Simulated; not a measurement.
A geometry optimisation was started from the structure below. [hydrogen isocyanide]+ (intended: bonds C1–N2, N2–H3), bond N2-H3 stretched by 1.4 A.

```xyz
3

C      1.5488     0.2659     0.0000
N      0.4073     0.0700     0.0000
H     -1.9560    -0.3359     0.0000
```
Charge +1, spin multiplicity 2.

Question: Where does a relaxation with frozen-core CCSD(T)/def2-TZVP, unrestricted take it?

Answer: After 11 energy evaluations the energy has fallen by 510.0 kJ/mol and the intended bonds are there. Against the start: Newly counted as bonds: N2–H3 (2.40 → 1.02 Å). The end point (C∞v): minimum.

Final geometry:
```xyz
3

C      1.0848     0.1863     0.0000
N     -0.0387    -0.0067     0.0000
H     -1.0460    -0.1796     0.0000
```

<S²> of the reference determinant is 1.06 against 0.75 for a pure state, so the energy is that of a mixture of spin states. The T1 diagnostic is 0.056, a warning sign for a single-reference method. Bonds are judged by distance (1.2 times the sum of covalent radii, 1.32 for bridging hydrogen, 1.5 where pieces are held stiffly; atoms across a flat four-ring of two O, N, S or halogen bridges, and doubly bridged s-block atoms, are not joined).
